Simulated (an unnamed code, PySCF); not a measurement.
acetone (C3H6O), SMILES CC(C)=O. Atoms are numbered in the order given.

```xyz
10

C     -1.2889     0.0010    -0.6140
C      0.0000     0.0000     0.1882
C      1.2889    -0.0010    -0.6140
O      0.0000     0.0000     1.3983
H     -1.3099     0.8529    -1.3138
H     -1.3550    -0.9150    -1.2249
H     -2.1499     0.0533     0.0649
H      2.1499    -0.0533     0.0649
H      1.3550     0.9150    -1.2249
H      1.3099    -0.8529    -1.3138
```
Charge 0, spin multiplicity 1.

Coordinates come from a B3LYP-D3(BJ)/def2-SVP optimisation.

Vertical ionisation energy (IE) and electron affinity (EA) in eV. Rows of orbital energies are one-electron estimates. Where ΔSCF, EOM or ADC give a negative EA the extra electron is unbound and the value depends on the basis.

| level | IE | EA |
|---|---|---|
| −ε(HOMO), −ε(LUMO), r2SCAN/def2-TZVP (PySCF) | 5.92 | 1.30 |
| −ε(HOMO), −ε(LUMO), PBE/def2-TZVP (PySCF) | 5.63 | 1.57 |
| ΔSCF, CAM-B3LYP/def2-SVPD (unnamed code), final states of multiplicity 2 and 2 | 9.81 | -1.56 |
| ΔSCF, PBE/def2-SVPD (unnamed code), final states of multiplicity 2 and 2 | (withheld) | (withheld) |

**Question.** Some entries are withheld; supply them. (An estimate is asked for; the answer gives what the named calculation found.)

**Answer.** 
- ΔSCF, PBE/def2-SVPD (unnamed code), final states of multiplicity 2 and 2, IE: 9.54
- ΔSCF, PBE/def2-SVPD (unnamed code), final states of multiplicity 2 and 2, EA: -1.36

**Question.** What vertical singlet–triplet gap does ΔSCF give with CAM-B3LYP/def2-SVPD (unnamed code) and with PBE/def2-SVPD (unnamed code)? (An estimate is asked for; the answer gives what the named calculation found.)

**Answer.** 3.89 and 3.85 eV (triplet above singlet where positive).
